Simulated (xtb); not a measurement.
xtb input (GFN2-xTB):

```bash
xtb mol.xyz --gfn 2 --sp --chrg 0 --uhf 0
```
mol.xyz:
```
4

B     -0.03580429     0.45746409    -0.00863950
F      1.14355334    -0.12987564     0.01306481
F     -1.10939606    -0.30654481    -0.00482273
H     -0.12839400     1.64046361    -0.03098121
```

End of the output:

```
         :::::::::::::::::::::::::::::::::::::::::::::::::::::
         ::                     SUMMARY                     ::
         :::::::::::::::::::::::::::::::::::::::::::::::::::::
         :: total energy             -11.304276399428 Eh    ::
         :: gradient norm              0.019792965829 Eh/a0 ::
         :: HOMO-LUMO gap              6.149444970926 eV    ::
         ::.................................................::
         :: SCC energy               -11.345714927897 Eh    ::
         :: -> isotropic ES            0.048825035654 Eh    ::
         :: -> anisotropic ES          0.000658636288 Eh    ::
         :: -> anisotropic XC         -0.004705085272 Eh    ::
         :: -> dispersion             -0.000765928017 Eh    ::
         :: repulsion energy           0.041438528469 Eh    ::
         :: add. restraining           0.000000000000 Eh    ::
         :: total charge               0.000000000000 e     ::
         :::::::::::::::::::::::::::::::::::::::::::::::::::::

           -------------------------------------------------
          |                Property Printout                |
           -------------------------------------------------

    * Orbital Energies and Occupations

         #    Occupation            Energy/Eh            Energy/eV
      -------------------------------------------------------------
         1        2.0000           -0.8454945             -23.0071
         2        2.0000           -0.8417366             -22.9048
         3        2.0000           -0.5899723             -16.0540
         4        2.0000           -0.5692272             -15.4895
         5        2.0000           -0.5651086             -15.3774
         6        2.0000           -0.5644678             -15.3599
         7        2.0000           -0.5302990             -14.4302
         8        2.0000           -0.5236886             -14.2503
         9        2.0000           -0.4876165             -13.2687 (HOMO)
        10                         -0.2616286              -7.1193 (LUMO)
        11                          0.2486603               6.7664
        12                          0.4050562              11.0221
        13                          0.4168775              11.3438
      -------------------------------------------------------------
                  HL-Gap            0.2259879 Eh            6.1494 eV
             Fermi-level           -0.3746225 Eh          -10.1940 eV
Note: The following floating-point exceptions are signalling: IEEE_DENORMAL
normal termination of xtb

     #   Z          covCN         q      C6AA      α(0)
     1   5 B        2.377     0.512    19.315     8.232
     2   9 F        0.722    -0.233    11.593     4.021
     3   9 F        0.722    -0.233    11.593     4.021
     4   1 H        0.933    -0.046     3.987     3.122

 Mol. C6AA /au·bohr⁶  :        168.327176
 Mol. C8AA /au·bohr⁸  :       3809.726157
 Mol. α(0) /au        :         19.396055

Wiberg/Mayer (AO) data.
largest (>0.10) Wiberg bond orders for each atom

 ---------------------------------------------------------------------------
     #   Z sym  total        # sym  WBO       # sym  WBO       # sym  WBO
 ---------------------------------------------------------------------------
     1   5 B    3.210 --     2 F    1.128     3 F    1.128     4 H    0.954
     2   9 F    1.212 --     1 B    1.128
     3   9 F    1.212 --     1 B    1.128
     4   1 H    0.998 --     1 B    0.954
 ---------------------------------------------------------------------------

Topologies differ in total number of bonds
Writing topology from bond orders to xtbtopo.mol

molecular dipole:
                 x           y           z       tot (Debye)
 q only:       -0.039       0.493      -0.009
   full:       -0.033       0.421      -0.008       1.073
molecular quadrupole (traceless):
                xx          xy          yy          xz          yz          zz
 q only:       -2.040      -0.233       0.909      -0.025       0.002       1.132
  q+dip:       -3.246      -0.387       1.663      -0.038      -0.005       1.584
   full:       -3.392      -0.313       0.575      -0.052       0.038       2.817

           -------------------------------------------------
          | TOTAL ENERGY              -11.304276399428 Eh   |
          | GRADIENT NORM               0.019792965829 Eh/α |
          | HOMO-LUMO GAP               6.149444970926 eV   |
           -------------------------------------------------

------------------------------------------------------------------------
------------------------------------------------------------------------
 total:
 SCF:
```
